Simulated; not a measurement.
One molecule, several partners

HCl beside different partners, each pair relaxed from a docking trial to one local arrangement, named by its closest contact against the van der Waals radii; a more strongly bound one may exist. Pairs that react, share a proton or have a doubtful reference are left out. Counterpoise interaction energies from the frozen fragments; negative means bound. Gas-phase electronic energies, without zero-point energy, by CCSD(T) at an estimated basis limit (MP2 extrapolated from triple and quadruple zeta, plus CCSD(T) − MP2 in triple zeta); the program, def2-TZVPPD and QZVPPD, frozen cores, on PBE0-D4/def2-TZVP structures. Extrapolation: Hartree–Fock as exp(−7.88 √X), correlation as X^−2.97.

```json
{"partner": "CH₃F (SMILES CF)", "closest contact, atom of HCl first (Å)": "H···F 1.94", "interaction energy (kJ/mol)": "?"}
{"partner": "N₂", "closest contact, atom of HCl first (Å)": "H···N 2.33", "interaction energy (kJ/mol)": "-5.4"}
{"partner": "CO₂", "closest contact, atom of HCl first (Å)": "H···O 2.19", "interaction energy (kJ/mol)": "-7.6"}
{"partner": "CO", "closest contact, atom of HCl first (Å)": "H···C 2.25", "interaction energy (kJ/mol)": "-8.1"}
{"partner": "HF", "closest contact, atom of HCl first (Å)": "H···F 2.00", "interaction energy (kJ/mol)": "-11.1"}
{"partner": "NH₄⁺", "closest contact, atom of HCl first (Å)": "Cl···H 2.17", "interaction energy (kJ/mol)": "-36.0"}
```

Task: What is the interaction energy with CH₃F (SMILES CF)? (To be estimated.)

Result: Computed: -15.6 kJ/mol. It counts from the two fragments frozen as in the pair.

No T1 diagnostic of these runs exceeds 0.019.

For scale, one of the runs: CCSD(T)/def2-TZVPPD, 196 basis functions, launched by `dft run in.yaml --threads 2 --pin off --events-out ev --progress --plain --max-ram 5222MiB`. Time: 55 s of wall clock on 2 CPU threads of an Arm Neoverse V2; the host was shared. Peak host memory: 2.3 GiB.
